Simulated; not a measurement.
Input file:

```yaml
crystal:
  periodic: [false, false, false]
  atoms:
    - {symbol: Pd, position_ang: [0.000000, 0.000000, 0.000000]}
    - {symbol: H, position_ang: [0.000000, 0.000000, 1.532000]}
basis:
  gaussian: {orbitals: def2-SVP}
magnetization: {spin_polarized: false, initial_magnetization: 1}
correlation: {method: ccsdt_q, electrons: outside_noble_gas}
```

```sh
$ dft run in.yaml --threads 1 --pin off --events-out ev --progress --plain --max-ram 2816MiB --backend cpu
```

Task: Roughly how long does this take on 1 thread of AMD EPYC 7R13, shared host, and how much host memory?

Result: 14 s wall and 0.28 GiB.

```
632 factors; integrals over basis functions are off by at most 2.1e-7 eV
mean field evaluation 1: about -3466.8640 eV, gradient 3.7e1 eV
mean field evaluation 2: about -3466.8932 eV, gradient 3.7e1 eV
mean field evaluation 4: about -3470.7975 eV, gradient 2.7e0 eV
mean field evaluation 8: about -3470.9271 eV, gradient 6.6e-1 eV
mean field evaluation 16: about -3470.9367 eV, gradient 2.6e-6 eV
mean field evaluation 32: about -3470.4910 eV, gradient 3.6e-6 eV
mean field evaluation 64: about -3470.2163 eV, gradient 9.1e-1 eV
mean field evaluation 96: about -3470.1337 eV, gradient 1.2e1 eV
mean field evaluation 128: about -3470.4910 eV, gradient 3.6e-6 eV
mean field evaluation 160: about -3464.2801 eV, gradient 2.4e1 eV
...
mean field -3470.93666254 eV, -127.5545696630 hartree, gradient 2.6e-6 eV, S^2 0.750000; 17 other end points of the search recorded, 0 dependent functions left out
...
determinant -3470.93666254 eV, -127.5545696630 hartree, with singles and doubles -3477.50165440 eV, -127.7958286641 hartree
determinant -3470.49103814 eV, -127.5381932685 hartree, with singles and doubles -3476.73223544 eV, -127.7675530385 hartree
determinant -3470.19297792 eV, -127.5272397572 hartree, with singles and doubles -3476.37680311 eV, -127.7544911416 hartree
determinant -3468.14570475 eV, -127.4520038559 hartree, with singles and doubles -3474.72345161 eV, -127.6937315944 hartree
4 core orbitals not correlated: weight in the atoms' cores, before any rotation towards them, 1.000 or more for the frozen orbitals, at most 0.000 for the correlated occupied ones
reference -3470.93666254 eV, -127.5545696630 hartree; 6, 5 occupied and 26, 27 virtual orbitals, 632 factors
second order -6.45158847 eV of doubles, -0.02877104 eV of singles
...
cycle  11  -6.77708024 eV  change    3.1e-4 eV  update   1.4e-4
cycle  12  -6.77711486 eV  change   -3.5e-5 eV  update   8.2e-5
cycle  13  -6.77714622 eV  change   -3.1e-5 eV  update   4.7e-5
cycle  14  -6.77712899 eV  change    1.7e-5 eV  update   2.2e-5
cycle  15  -6.77714496 eV  change   -1.6e-5 eV  update   1.2e-5
cycle  16  -6.77715766 eV  change   -1.3e-5 eV  update   6.4e-6
cycle  17  -6.77715828 eV  change   -6.1e-7 eV  update   3.2e-6
cycle  18  -6.77715845 eV  change   -1.8e-7 eV  update   1.8e-6
cycle  19  -6.77715727 eV  change    1.2e-6 eV  update   1.0e-6
cycle  20  -6.77715654 eV  change    7.3e-7 eV  update   4.8e-7
perturbative correction 0.00189827 eV, 0.0000697600 hartree
Total energy: -3477.71192081 eV, -127.8035558120 hartree
```
